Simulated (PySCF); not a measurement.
A molecule has these computed properties:

```
Item                                                                                            Result
-------------------------------------------------------------------------------------------  ---------
orbital gap (r2SCAN/def2-TZVPD, PySCF; gas phase, geometry r2SCAN-D4/def2-SVP)                 6.63 eV
highest occupied level (ωB97X/def2-TZVPD, PySCF; gas phase, geometry B3LYP-D3(BJ)/def2-SVP)  -11.66 eV
orbital gap (PBE/def2-TZVPD, PySCF; gas phase, geometry B3LYP-D3(BJ)/def2-SVP)                 5.72 eV
highest occupied level (r2SCAN/def2-TZVPD, PySCF; gas phase, geometry r2SCAN-D4/def2-SVP)     -7.76 eV
orbital gap (ωB97X/def2-TZVPD, PySCF; gas phase, geometry B3LYP-D3(BJ)/def2-SVP)              12.42 eV
highest occupied level (PBE/def2-TZVPD, PySCF; gas phase, geometry B3LYP-D3(BJ)/def2-SVP)     -7.41 eV
```

Which substance is it?
A) BO+ (SMILES [B]=O, with charge +1, singlet)
B) H3AlO3 (SMILES [OH][Al]([OH])[OH])
C) Cl2OV+ (SMILES [O]=[V+]([Cl])[Cl])
D) CH3O+ (SMILES C=[OH+])

B, H3AlO3 (SMILES [OH][Al]([OH])[OH]). The others differ: BO+ (SMILES [B]=O, with charge +1, run as a singlet) has orbital gap 1.42 eV (PBE/def2-TZVPD, PySCF; gas phase, geometry r2SCAN-D4/def2-TZVPD) and highest occupied level -18.51 eV (PBE/def2-TZVPD, PySCF; gas phase, geometry r2SCAN-D4/def2-TZVPD); Cl2OV+ (SMILES [O]=[V+]([Cl])[Cl]) has orbital gap 2.10 eV (PBE/def2-TZVPD, PySCF; gas phase, geometry PBE0-D3(BJ)/def2-SVP) and highest occupied level -13.96 eV (PBE/def2-TZVPD, PySCF; gas phase, geometry PBE0-D3(BJ)/def2-SVP); CH3O+ (SMILES C=[OH+]) has highest occupied level -16.86 eV (PBE/def2-TZVPD, PySCF; gas phase, geometry PBE-D3(BJ)/def2-TZVP) and highest occupied level -21.08 eV (ωB97X/def2-TZVPD, PySCF; gas phase, geometry B3LYP-D3(BJ)/def2-TZVP).
